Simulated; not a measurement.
C2H5F2NO can be A, `CNC(O)(F)F`, or B, `NC(F)OCF`.

Computed with an electronic-structure code on PBE0-D4/def2-TZVP structures; ΔE is electronic, products minus reactants. CCSD(T)/CBS is the MP2 limit (def2-TZVPP, def2-QZVPP) plus CCSD(T) − MP2 in def2-TZVPP, frozen cores. DFT in def2-TZVPP. Each species was taken in one conformer, which may not be the lowest.

A:

```xyz
11

C     0.198    1.293    0.645
N     0.587    0.028    0.041
C    -0.459   -0.795   -0.413
O     0.003   -1.943   -0.972
F    -1.322   -1.181    0.562
F    -1.214   -0.089   -1.294
H    -0.318    1.903   -0.095
H    -0.453    1.176    1.519
H     1.101    1.823    0.947
H     1.179   -0.519    0.653
H     0.697   -1.696   -1.592
```

B:

Z-matrix (Å, degrees):
```
C
F 1 1.407
O 1 1.384 2 107.5
N 1 1.395 2 112.9 3 118.6
H 1 1.094 2 104.9 3 -119.8
C 3 1.379 1 115.3 2 -63.8
H 4 1.012 1 111.3 2 -64.1
H 4 1.009 1 111.8 2 60.1
F 6 1.376 3 110.4 1 -72.8
H 6 1.090 3 106.7 1 169.7
H 6 1.093 3 112.0 1 46.7
```

Which isomer does CCSD(T)/CBS put lower? Give the gap. (Best estimate.)

The program gave: A, by 10.1 kcal/mol.

Give E(B) − E(A) in kcal/mol with B2PLYP, PBE0-D4, LDA (SPW92), ωB97M-V, MP2/def2-TZVPP, r2SCAN-D4, HF/def2-TZVPP. (Best estimate.)

Computed: B2PLYP 8.8, PBE0-D4 10.6, LDA (SPW92) 11.5, ωB97M-V 10.5, MP2/def2-TZVPP 10.7, r2SCAN-D4 10.6, HF/def2-TZVPP 9.6. None reverses the order clearly.

Does the order hold for the free energy at 298.15 K (harmonic terms from PBE0-D4)? (Best estimate.)

The calculation gave: Yes: G(B) − G(A) = +10.4 kcal/mol, for one conformer each.

Largest T1 diagnostic: 0.012.

From BLYP to BHLYP (50 % exact exchange), in def2-TZVPP and without D4, E(B) − E(A) moves by +2.9 kcal/mol. Leaving LDA and LC-ωPBE aside and taking each functional with its dispersion term where it has one, the values, not all of them listed here, spread over 4.4 kcal/mol, from BLYP-D4 to r2SCAN0-D4. LDA lies +2.7 kcal/mol from PBE without D4.

Wall times of runs on species here (11 atoms): BLYP-D4/def2-TZVPP single point (2 runs), 1.7 to 2.1 s each; PBE0-D4/def2-TZVPP single point (2 runs), 2.3 to 3.2 s each; r2SCAN0-D4/def2-TZVPP single point (2 runs), 3.8 to 5.5 s each; wB97M-V/def2-TZVPP single point (2 runs), 8 to 13 s each; PBE0-D4/def2-TZVP relaxation (2 runs), 20 to 37 s each; CCSD(T)/def2-TZVPP single point (2 runs), 2.9 to 5.2 min each. They ran on 4 threads of Arm Neoverse V1 or Intel Xeon Platinum 8488C (where recorded). Some hosts were shared, and the program was a development build.
